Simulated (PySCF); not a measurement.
**SiPH5 (SMILES [SiH3]P): levels of theory compared**

Aim: a comparison of 6 runs (MP2/STO-3G, BCCD(T)/STO-3G, CCSDT(Q)/STO-3G, QCISD(T)/STO-3G, CCSD(T)/STO-3G, FCI/STO-3G) of SiPH5. Input form: a Python script.

The results are computed with PySCF 2.14.0.

4 further runs of the same task are left out: 4 set aside as unsound or not needed.

## Step 1: The system as given

The species is SiPH5 (7 atoms), meant as a singlet with charge 0. As SMILES, `[SiH3]P`. The shape is that of a GFN2-xTB optimisation.

Bond lengths: Si1–P2 2.234 Å, Si1–H3 1.462 Å, Si1–H4 1.462 Å, Si1–H5 1.465 Å, P2–H6 1.383 Å, P2–H7 1.383 Å. Angles: Si1–P2–H6 95.7°, Si1–P2–H7 95.8°, P2–Si1–H3 106.9°, P2–Si1–H4 106.8°, P2–Si1–H5 113.1°, H6–P2–H7 92.2°, H3–Si1–H4 111.1°, H3–Si1–H5 109.5°, H4–Si1–H5 109.5°.

## Step 2: The energy at MP2/STO-3G (run 1)

Input file input.py:

```python
from pyscf import gto, mp

system = gto.M(
    atom=[
    ('Si', (-0.640830, -0.361550, -0.395920)),
    ('P', (1.061310, -0.009120, 1.007680)),
    ('H', (-1.825500, -0.602940, 0.426340)),
    ('H', (-0.298920, -1.544330, -1.184630)),
    ('H', (-0.890510, 0.768910, -1.293660)),
    ('H', (0.664680, 1.260240, 1.387120)),
    ('H', (1.929760, 0.488790, 0.053060)),
],
    basis='sto-3g',
    max_memory=1860,
    verbose=3,
    spin=0,
    charge=0,
)

mf = system.RHF()
mf.conv_tol = 1e-10
mf.kernel()
if not mf.converged:
    mf = mf.newton().run(mf.mo_coeff, mf.mo_occ)

pt = mp.MP2(mf, frozen=10).run()
energy = pt.e_tot
print('E = %.10f Eh' % energy)
```

Started as:

```bash
$ OMP_NUM_THREADS=1 python input.py
```

Standard output:

```text
converged SCF energy = -625.424449709967
E(RMP2) = -625.500540871588  E_corr = -0.0760911616205296
E(SCS-RMP2) = -625.513467853757  E_corr = -0.0890181437896213
E = -625.5005408716 Eh
```

Wall time 0.6 s (1 thread of AMD EPYC 9R14 (Zen 4), shared host); peak memory 0.12 GiB.

## Step 3: A single-point energy at BCCD(T)/STO-3G (run 2)

Input file calc.py:

```python
from pyscf import gto, cc
from pyscf.cc.bccd import bccd_kernel_

mol = gto.M(
    atom=[
    ('Si', (-0.640830, -0.361550, -0.395920)),
    ('P', (1.061310, -0.009120, 1.007680)),
    ('H', (-1.825500, -0.602940, 0.426340)),
    ('H', (-0.298920, -1.544330, -1.184630)),
    ('H', (-0.890510, 0.768910, -1.293660)),
    ('H', (0.664680, 1.260240, 1.387120)),
    ('H', (1.929760, 0.488790, 0.053060)),
],
    verbose=4,
    charge=0,
    spin=0,
    basis='sto-3g',
    max_memory=1860,
)

myscf = mol.RHF()
myscf.conv_tol = 1e-10
myscf.kernel()
if not myscf.converged:
    myscf = myscf.newton().run(myscf.mo_coeff, myscf.mo_occ)

mycc = cc.CCSD(myscf, frozen=10).run()
mycc = bccd_kernel_(mycc, diis=True)
e_t = mycc.ccsd_t()
e_tot = mycc.e_tot + e_t
print('E = %.10f Eh' % e_tot)
```

Started as:

```bash
$ OMP_NUM_THREADS=1 python calc.py
```

Standard output:

```text
PySCF version 2.14.0

[... 57 lines left out ...]
converged SCF energy = -625.424449709967
[... 12 lines left out ...]
Init t2, MP2 energy = -625.500540871612  E_corr(MP2) -0.0760911616445033
[... 10 lines left out ...]
CCSD converged
[... 22 lines left out ...]
CCSD converged
[... 21 lines left out ...]
CCSD converged
[... 3 lines left out ...]
******** <class 'pyscf.cc.ccsd.CCSD'> ********
CC2 = 0
CCSD nocc = 7, nmo = 13
frozen orbitals 10
max_cycle = 50
direct = 0
conv_tol = 1e-07
conv_tol_normt = 1e-05
diis_space = 6
diis_start_cycle = 0
diis_start_energy_diff = 1e+09
Init E_corr(CCSD) = -0.111274161024875
cycle = 1  E_corr(CCSD) = -0.111277806593615  dE = -3.64556874e-06  norm(t1,t2) = 0.000123032
cycle = 2  E_corr(CCSD) = -0.111277113957369  dE = 6.92636246e-07  norm(t1,t2) = 1.94536e-05
cycle = 3  E_corr(CCSD) = -0.111276680475552  dE = 4.33481817e-07  norm(t1,t2) = 4.39786e-06
cycle = 4  E_corr(CCSD) = -0.111276545006395  dE = 1.35469157e-07  norm(t1,t2) = 7.57309e-07
cycle = 5  E_corr(CCSD) = -0.111276519447469  dE = 2.55589257e-08  norm(t1,t2) = 2.27947e-07
CCSD converged
E(CCSD) = -625.535265533105  E_corr = -0.1112765194474689
BCC iter:    2  E:    -625.535265533105  dE:    2.662e-07  |t1|:    2.786e-06
CCSD(T) correction = -0.000667129922543099
E = -625.5359326630 Eh
```

Wall time 0.76 s (1 thread of AMD EPYC 9R14 (Zen 4), shared host); peak memory 0.12 GiB.

Run 3 isn't shown in full; the table further down has it.

## Step 4: The energy at QCISD(T)/STO-3G (run 4)

Input file job.py:

```python
from pyscf import gto, scf, cc

molecule = gto.M(
    atom='''
Si      -0.640830      -0.361550      -0.395920
P        1.061310      -0.009120       1.007680
H       -1.825500      -0.602940       0.426340
H       -0.298920      -1.544330      -1.184630
H       -0.890510       0.768910      -1.293660
H        0.664680       1.260240       1.387120
H        1.929760       0.488790       0.053060
''',
    spin=0,
    max_memory=1860,
    verbose=3,
    basis='sto-3g',
)

hf = scf.RHF(molecule)
hf.conv_tol = 1e-10
hf.kernel()
if not hf.converged:
    hf = hf.newton().run(hf.mo_coeff, hf.mo_occ)

mycc = cc.QCISD(hf, frozen=10)
mycc.kernel()
e_t = mycc.qcisd_t()
etot = mycc.e_tot + e_t
print('Final energy', etot)
```

Started as:

```bash
$ OMP_NUM_THREADS=1 python job.py
```

Standard output:

```text
converged SCF energy = -625.424449709967
E(QCISD) = -625.5353276535553  E_corr = -0.1108779435879781
QCISD(T) correction = -0.000628993023519214
Final energy -625.5359566465788
```

Run time: 0.56 s. Hardware: 1 thread of AMD EPYC 9R14 (Zen 4), shared host; peak memory 0.1 GiB.

Run 5 isn't shown in full; the table further down has it.

## Step 5: A single-point energy at FCI/STO-3G (run 6)

Input file calc.py:

```python
# [SiH3]P
from pyscf import gto, scf, mcscf
from pyscf import fci

mol = gto.M(
    atom='''
Si    -0.640830    -0.361550    -0.395920
P      1.061310    -0.009120     1.007680
H     -1.825500    -0.602940     0.426340
H     -0.298920    -1.544330    -1.184630
H     -0.890510     0.768910    -1.293660
H      0.664680     1.260240     1.387120
H      1.929760     0.488790     0.053060
''',
    basis='sto-3g',
    spin=0,
    verbose=3,
    max_memory=1860,
)

mf = scf.RHF(mol)
mf.conv_tol = 1e-10
mf.kernel()
if not mf.converged:
    mf = mf.newton().run(mf.mo_coeff, mf.mo_occ)

cas = mcscf.CASCI(mf, mf.mo_coeff.shape[-1] - 10, (mol.nelec[0] - 10, mol.nelec[1] - 10))  # full CI above the frozen core
cas.fcisolver = fci.direct_spin0.FCI(mol)  # even spin states alone
cas.kernel()
print('<S^2> = %.4f' % cas.fcisolver.spin_square(cas.ci, cas.ncas, cas.nelecas)[0])
e_final = cas.e_tot
print('E(%s) = %.9f' % ('FCI', e_final))
```

Started as:

```bash
$ OMP_NUM_THREADS=1 python calc.py
```

Standard output:

```text
converged SCF energy = -625.424449709967
CASCI E = -625.536223240265  E(CI) = -31.7344646678830  S^2 = 0.0000000
<S^2> = 0.0000
E(FCI) = -625.536223240
```

It took 14 s on 1 thread of AMD EPYC 9R14 (Zen 4), shared host; peak memory 0.75 GiB.

## Step 6: The series

```csv
run,level,energy (Eh),dipole moment (D) of the reference,HOMO energy (eV),LUMO energy (eV),wall time
1,MP2/STO-3G,-625.500541,0.72,-7.27,11.03,0.6 s
2,BCCD(T)/STO-3G,-625.535933,–,–,–,0.76 s
3,CCSDT(Q)/STO-3G,-625.536213,0.72,-7.27,11.03,1.1 s
4,QCISD(T)/STO-3G,-625.535957,0.72,-7.27,11.03,0.56 s
5,CCSD(T)/STO-3G,-625.535940,0.72,-7.27,11.03,0.56 s
6,FCI/STO-3G,-625.536223,0.72,-7.27,11.03,14 s
```

## Step 7: Summary of results

| quantity | value |
| --- | --- |
| run 6: total energy | -625.53622 Eh |
| run 6: dipole moment (Hartree–Fock density) | 0.72 D |
| run 6: HOMO energy (Hartree–Fock orbitals) | -7.27 eV |
| run 6: LUMO energy (Hartree–Fock orbitals) | 11.03 eV |
| run 6: HOMO–LUMO gap (Hartree–Fock orbitals) | 18.30 eV |
| run 6: correlation energy (10 core orbitals frozen) | -111.8 mEh |

What this shows: Against full CI in this basis: MP2 +35.7 mEh; BCCD(T) +0.3 mEh; CCSDT(Q) +0.0 mEh; QCISD(T) +0.3 mEh; CCSD(T) +0.3 mEh. In runs 1, 2, 3, 4, 5, 6 the basis is minimal, so the values are rough. All runs together took 17 s, the longest 14 s.
